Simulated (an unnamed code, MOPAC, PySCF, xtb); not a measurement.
Pair of molecules: H2O (SMILES O) (first 3 atoms) with H2O (SMILES O); geometry from B3LYP-D3(BJ)/def2-TZVP.
(charge 0, multiplicity 1):
```xyz
6

O     -0.092     0.246     0.605
H      0.778     0.273     0.192
H     -0.551    -0.498     0.199
O      0.270    -0.368     3.412
H      0.109    -0.092     2.495
H     -0.126     0.317     3.958
```

Interaction energies are E(AB) − E(A) − E(B) at the monomers' geometry in the complex; basis-set methods are counterpoise corrected.

Frozen-core correlation. Rows in 6-31G* carry no dispersion term and start afresh at each structure (6-31G* with six Cartesian d functions). The state that PM3 reach isn't checked.

Codes used: unnamed code; MOPAC for PM3 (differences of heats of formation); PySCF for 6-31G* rows, M06-2X, the dispersion terms; xtb for the GFN methods.

| level | interaction energy (kJ/mol) |
|---|---|
| PM3 | -12.6 |
| GFN2-xTB | -20.9 |
| HF/6-31G* | -19.9 |
| B3LYP/def2-TZVPPD | -19.1 |
| B3LYP-D3(BJ)/def2-TZVPPD | -21.8 |
| BHLYP-D4/def2-TZVPPD | -22.8 |
| M06-2X/def2-TZVPPD | -21.5 |
| CAM-B3LYP/def2-TZVPPD | -22.1 |
| CCSD(T)/aug-cc-pVDZ | … |

Question: Complete the blanks.

Answer: 
- CCSD(T)/aug-cc-pVDZ, interaction energy (kJ/mol): -18.3
